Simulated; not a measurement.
Species: selenium atom, Se, charge 0, multiplicity 3.

Wanted: ionisation energy (to the quartet state of charge +1; each state is the SCF solution reached for its spin), in eV. Correlated levels leave the core frozen unless marked. Open shells are spin-unrestricted. No spin-orbit coupling. Frozen are the shells of the preceding noble gas and the d and f shells that filled before the atom's block. No relativistic terms. CBS(X,Y): correlation extrapolated as X^-3; Hartree-Fock from the larger set.

```
level                                 program  ionisation energy (eV)
------------------------------------  -------  ----------------------
BHLYP/def2-TZVPD                      unnamed                    9.67
wB97M-V/def2-TZVPD                    unnamed                    9.65
wB97X-V/def2-TZVPD                    unnamed                       …
CCSD/def2-SVPD                        unnamed                    9.11
CCSD(T)/CBS(aug-cc-pVTZ,aug-cc-pVQZ)  unnamed                       …
```

Task: What belongs in the gaps?

Result: 
- wB97X-V/def2-TZVPD, ionisation energy (eV): 9.81
- CCSD(T)/CBS(aug-cc-pVTZ,aug-cc-pVQZ), ionisation energy (eV): 9.62

The program is a quantum-chemistry and plane-wave code.
